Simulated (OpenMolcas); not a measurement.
# C3H8S (1-propanethiol): a chain of runs, part 2 of 2

OpenMolcas 26.06. Earlier steps stand in the parts before.

**5. The energy at MRCI(8,8)/def2-SVP (run 9)**

step9.inp reads:

```
* C3H8S MRCI
>>> EXPORT MOLCAS_PRINT=2
&GATEWAY
BasLib=$CurrDir
Coord
12
bohr
C     -2.50416868    -0.73491449     0.51520170
C      0.00633247    -1.38800384     1.73672067
C      2.15192751     0.37208707     1.00105029
S      1.83086305     3.60710923     2.08877665
H     -2.26691546    -0.67992346    -2.57701952
H     -3.17955680     1.11418252     1.13711057
H     -3.95207684    -2.11970579     1.00785330
H      0.55888839    -3.31023325     1.19455824
H     -0.19038802    -1.38516925     3.79501036
H      3.92260089    -0.26248296     1.85199396
H      2.43878794     0.38380338    -1.04382235
H     -0.03070616     4.30517406     0.51576862
Basis=def2-SVP
Group=NoSym
&SEWARD
&RASSCF
FileOrb=$CurrDir/step2.RasOrb
Spin=1
Nactel=8 0 0
Inactive=17
Ras2=8
OrbListing=Nothing
OrbAppear=Compact
&MOTRA
LumOrb
Frozen=8
&GUGA
Electrons=26
Spin=1
Inactive=9
Active=8
CIAll=1
&MRCI
SDCI
```

The basis set def2-SVP is read from a file made from the Basis Set Exchange's data (not shown).

Run with:

```console
$ export MOLCAS_MEM=1860
$ pymolcas step9.inp > step9.log
```

What it wrote:

```text
--- Start Module: gateway ---

                                              &GATEWAY

                       available to each process: 1.9 GB of memory, 1 thread

 Basis Set     1 Label: C.DEF2-SVP
 Basis set is read from library:.
 basistype.tbl is not found

 Basis Set     2 Label: S.DEF2-SVP
 Basis set is read from library:.
 basistype.tbl is not found

 Basis Set     3 Label: H.DEF2-SVP
 Basis set is read from library:.
 basistype.tbl is not found

++    Symmetry information:
      ---------------------

                    Character Table for C1

                             E
                    a        1  x, y, xy, Rz, z, xz, Ry, yz, Rx, I
--

++    Basis set information:
      ----------------------

      Basis set label: C.DEF2-SVP.........

      Electronic valence basis set:
      ------------------
      Associated Effective Charge   6.000000 au
      Associated Actual Charge      6.000000 au
      Nuclear Model: Point charge

      Shell  nPrim  nBasis  Cartesian Spherical Contaminant
         s       7       3        X
         p       4       2        X
         d       1       1                 X

      Basis set label: S.DEF2-SVP.........

      Electronic valence basis set:
      ------------------
      Associated Effective Charge  16.000000 au
      Associated Actual Charge     16.000000 au
      Nuclear Model: Point charge

      Shell  nPrim  nBasis  Cartesian Spherical Contaminant
         s      10       4        X
         p       7       3        X
         d       1       1                 X

      Basis set label: H.DEF2-SVP.........

      Electronic valence basis set:
      ------------------
      Associated Effective Charge   1.000000 au
      Associated Actual Charge      1.000000 au
      Nuclear Model: Point charge

      Shell  nPrim  nBasis  Cartesian Spherical Contaminant
         s       4       2        X
         p       1       1        X
--

++    Molecular structure info:
      -------------------------

                    ************************************************
                    **** Cartesian Coordinates / bohr, angstrom ****
                    ************************************************

     Center  Label                x              y              z                     x              y              z
        1      C1              -2.504169      -0.734914       0.515202             -1.325149      -0.388900       0.272633
        2      C2               0.006332      -1.388004       1.736721              0.003351      -0.734500       0.919033
        3      C3               2.151928       0.372087       1.001050              1.138751       0.196900       0.529733
[... 8 lines of this table left out ...]
       12      H12             -0.030706       4.305174       0.515769             -0.016249       2.278200       0.272933

                    ***************************************
                    *    InterNuclear Distances / bohr    *
                    ***************************************

               1 C1            2 C2            3 C3            4 S4            5 H5            6 H6
    1 C1       0.000000
    2 C2       2.867272        0.000000
    3 C3       4.810482        2.871012        0.000000
    4 S4       6.334178        5.329541        3.428061        0.000000
[... 7 lines of this table left out ...]
   12 H12      5.614313        5.822746        4.524219        2.535170        6.278309        4.525898

               7 H7            8 H8            9 H9           10 H10          11 H11          12 H12
    7 H7       0.000000
    8 H8       4.669156        0.000000
    9 H9       4.738997        3.321090        0.000000
   10 H10      8.134642        4.586455        4.685340        0.000000
   11 H11      7.163804        4.710656        5.784128        3.317399        0.000000
   12 H12      7.543101        7.668299        6.569546        6.186891        4.889568        0.000000

                    *******************************************
                    *    InterNuclear Distances / angstrom    *
                    *******************************************

               1 C1            2 C2            3 C3            4 S4            5 H5            6 H6
    1 C1       0.000000
    2 C2       1.517295        0.000000
    3 C3       2.545597        1.519274        0.000000
    4 S4       3.351903        2.820272        1.814052        0.000000
[... 7 lines of this table left out ...]
   12 H12      2.970966        3.081264        2.394114        1.341554        3.322338        2.395002

               7 H7            8 H8            9 H9           10 H10          11 H11          12 H12
    7 H7       0.000000
    8 H8       2.470811        0.000000
    9 H9       2.507769        1.757445        0.000000
   10 H10      4.304667        2.427047        2.479375        0.000000
   11 H11      3.790922        2.492772        3.060829        1.755492        0.000000
   12 H12      3.991637        4.057889        3.476454        3.273962        2.587448        0.000000

[... 81 lines left out ...]
      Nuclear repulsion energy =  165.49509212
[... 68 lines left out ...]
                                         RASSCF iterations: Energy and convergence statistics
[... 9 lines left out ...]
      Convergence after  5 iterations
[... 7 lines left out ...]
      Note: transformation to natural orbitals
[... 2 lines left out ...]
      printout of CI-coefficients larger than  0.05 for root  1
      energy=    -515.579864
      conf/sym  11111111     Coeff  Weight
[... 6 lines left out ...]
      Natural orbitals and occupation numbers for root  1
[... 3 lines left out ...]
      *                                                    Final results                                                     *
[... 2 lines left out ...]
++    Final optimization conditions:
[... 3 lines left out ...]
      RASSCF energy for state  1                   -515.57986391
[... 9 lines left out ...]
      Final state energy(ies):
[... 2 lines left out ...]
::    RASSCF root number  1 Total energy:   -515.57986391
      Von Neumann Entropy (Root   1) =  0.51132
[... 28 lines left out ...]
      Dipole Moment (debye):
[... 12 lines left out ...]
      Natural orbitals for root   1 are written to the RASORB.1 file
      Spin density orbitals for root   1 are written to the SPDORB.1 file
[... 10 lines left out ...]
      *** WARNING: Default frozen orbitals is overwritten by user input.
[... 17 lines left out ...]
      Nuclear repulsion energy =  165.49509212
[... 1715 lines left out ...]
       1663           2   2   0   0   0   2   0   2
       1664           2   2   0   0   0   2   1   1
       1665           2   2   0   0   0   2   2   0
       1666           2   2   0   0   1   0   1   2
       1667           2   2   0   0   1   0   2   1
       1668           2   2   0   0   1   1   1   1
       1669           2   2   0   0   1   1   0   2
       1670           2   2   0   0   1   1   1   1
       1671           2   2   0   0   1   1   2   0
       1672           2   2   0   0   1   2   0   1
       1673           2   2   0   0   1   2   1   0
       1674           2   2   0   0   2   0   0   2
       1675           2   2   0   0   2   0   1   1
       1676           2   2   0   0   2   0   2   0
       1677           2   2   0   0   2   1   0   1
       1678           2   2   0   0   2   1   1   0
       1679           2   2   0   0   2   2   0   0
       1680           2   2   0   1   0   0   1   2
       1681           2   2   0   1   0   0   2   1
       1682           2   2   0   1   0   1   1   1
       1683           2   2   0   1   0   1   0   2
       1684           2   2   0   1   0   1   1   1
       1685           2   2   0   1   0   1   2   0
       1686           2   2   0   1   0   2   0   1
       1687           2   2   0   1   0   2   1   0
       1688           2   2   0   1   1   0   1   1
       1689           2   2   0   1   1   1   0   1
       1690           2   2   0   1   1   1   1   0
       1691           2   2   0   1   1   0   0   2
       1692           2   2   0   1   1   0   1   1
       1693           2   2   0   1   1   0   2   0
       1694           2   2   0   1   1   1   0   1
       1695           2   2   0   1   1   1   1   0
       1696           2   2   0   1   1   2   0   0
       1697           2   2   0   1   2   0   0   1
       1698           2   2   0   1   2   0   1   0
       1699           2   2   0   1   2   1   0   0
       1700           2   2   0   2   0   0   0   2
       1701           2   2   0   2   0   0   1   1
       1702           2   2   0   2   0   0   2   0
       1703           2   2   0   2   0   1   0   1
       1704           2   2   0   2   0   1   1   0
       1705           2   2   0   2   0   2   0   0
       1706           2   2   0   2   1   0   0   1
       1707           2   2   0   2   1   0   1   0
       1708           2   2   0   2   1   1   0   0
       1709           2   2   0   2   2   0   0   0
       1710           2   2   1   0   0   0   1   2
       1711           2   2   1   0   0   0   2   1
       1712           2   2   1   0   0   1   1   1
       1713           2   2   1   0   0   1   0   2
       1714           2   2   1   0   0   1   1   1
       1715           2   2   1   0   0   1   2   0
       1716           2   2   1   0   0   2   0   1
       1717           2   2   1   0   0   2   1   0
       1718           2   2   1   0   1   0   1   1
       1719           2   2   1   0   1   1   0   1
       1720           2   2   1   0   1   1   1   0
       1721           2   2   1   0   1   0   0   2
       1722           2   2   1   0   1   0   1   1
       1723           2   2   1   0   1   0   2   0
       1724           2   2   1   0   1   1   0   1
       1725           2   2   1   0   1   1   1   0
       1726           2   2   1   0   1   2   0   0
       1727           2   2   1   0   2   0   0   1
       1728           2   2   1   0   2   0   1   0
       1729           2   2   1   0   2   1   0   0
       1730           2   2   1   1   0   0   1   1
       1731           2   2   1   1   0   1   0   1
       1732           2   2   1   1   0   1   1   0
       1733           2   2   1   1   1   0   0   1
       1734           2   2   1   1   1   0   1   0
       1735           2   2   1   1   1   1   0   0
       1736           2   2   1   1   0   0   0   2
       1737           2   2   1   1   0   0   1   1
       1738           2   2   1   1   0   0   2   0
       1739           2   2   1   1   0   1   0   1
       1740           2   2   1   1   0   1   1   0
       1741           2   2   1   1   0   2   0   0
       1742           2   2   1   1   1   0   0   1
       1743           2   2   1   1   1   0   1   0
       1744           2   2   1   1   1   1   0   0
       1745           2   2   1   1   2   0   0   0
       1746           2   2   1   2   0   0   0   1
       1747           2   2   1   2   0   0   1   0
       1748           2   2   1   2   0   1   0   0
       1749           2   2   1   2   1   0   0   0
       1750           2   2   2   0   0   0   0   2
       1751           2   2   2   0   0   0   1   1
       1752           2   2   2   0   0   0   2   0
       1753           2   2   2   0   0   1   0   1
       1754           2   2   2   0   0   1   1   0
       1755           2   2   2   0   0   2   0   0
       1756           2   2   2   0   1   0   0   1
       1757           2   2   2   0   1   0   1   0
       1758           2   2   2   0   1   1   0   0
       1759           2   2   2   0   2   0   0   0
       1760           2   2   2   1   0   0   0   1
       1761           2   2   2   1   0   0   1   0
       1762           2   2   2   1   0   1   0   0
       1763           2   2   2   1   1   0   0   0
       1764           2   2   2   2   0   0   0   0
      WAVE-FUNCTION SYMMETRY LABEL:  1
 Config: LMN > JRX
 LMN,JRX=                 9001                 9000
 This error is almost certainly that the problem
  at hand requires larger arrays than GUGA is
  compiled for. Please check your input against
  the manual. If you are certain that this
  calculation should be possible, please report
  this as a bug.

--- Stop Module: guga /rc=-6 ---
--- Module guga spent 3 minutes 37 seconds ---

.########################.
.# Non-zero return code #.
.########################.

    Timing: Wall=227.63 User=225.49 System=1.94
```

It took 3.8 min on 1 thread of Arm Neoverse V2, shared host; peak memory 0.56 GiB.

The run ended with an error.

**6. The series**

```tsv
run	level	scramble	active rule	energy (Eh)	dipole moment (D) of the reference	wall time
1	UHF/def2-SVP	0.25	–	-515.499860	1.38	13 s
2	CASSCF(8,8)/def2-SVP	–	frontier window	-515.579864	1.38	19 s
3	CASPT2(8,8)/def2-SVP	–	frontier window	-516.089991	1.38	13 s
4	CASPT2[IPEA 0](8,8)/def2-SVP	–	frontier window	-516.091244	1.38	13 s
5	SC-NEVPT2(8,8)/def2-SVP	–	frontier window	-516.079982	1.38	11 s
6	PC-NEVPT2(8,8)/def2-SVP	–	frontier window	-516.080810	1.38	11 s
7	MC-PDFT[tPBE](8,8)/def2-SVP	–	frontier window	-516.662867	1.38	11 s
8	MC-PDFT[ftPBE](8,8)/def2-SVP	–	frontier window	-516.799363	1.38	11 s
9	MRCI(8,8)/def2-SVP	–	frontier window	crashed	–	3.8 min
```

**7. Results**

What follows sums up all 2 parts.

| quantity | value |
| --- | --- |
| run 8, MC-PDFT[ftPBE](8,8)/def2-SVP: total energy | -516.79936 Eh |
| run 8, MC-PDFT[ftPBE](8,8)/def2-SVP: dipole moment (CASSCF density) | 1.38 D |

**Reading.** Below the UHF energy at the same shape and in the same basis (def2-SVP): CASSCF(8,8) -80.0 mEh; CASPT2(8,8) -590.1 mEh; CASPT2[IPEA 0](8,8) -591.4 mEh; SC-NEVPT2(8,8) -580.1 mEh; PC-NEVPT2(8,8) -581.0 mEh. Active-space methods hold only the correlation inside their space unless a perturbation or CI step follows. All runs together took 5.5 min, the longest 3.8 min. 1 of the 9 runs did not end normally.
